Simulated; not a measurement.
Input: A basis named .json is the Basis Set Exchange file of that set.

Input:
```yaml
crystal:
  periodic: [false, false, false]
  atoms:
    - {symbol: Si, position_ang: [-0.00000000, -0.00000000, 0.00000000]}
    - {symbol: H, position_ang: [0.87559489, 0.85467525, 0.83309847]}
    - {symbol: H, position_ang: [-0.82219976, -0.86546541, 0.87529791]}
    - {symbol: H, position_ang: [-0.88619780, 0.85452031, -0.82197187]}
    - {symbol: H, position_ang: [0.83280267, -0.84373015, -0.88642451]}
basis:
  gaussian:
    orbitals: def2-QZVPPD.json
    fitting: {mean_field: def2-universal-jkfit, correlation: def2-QZVPPD-RIFIT.json}
total_charge: 1
magnetization: {spin_polarized: true, initial_magnetization: 1}
correlation: {method: mp2, electrons: outside_noble_gas}
```

Which total energy does the run end on?

-290.95083 Eh (RI-MP2/def2-QZVPPD). The basis has 208 functions.
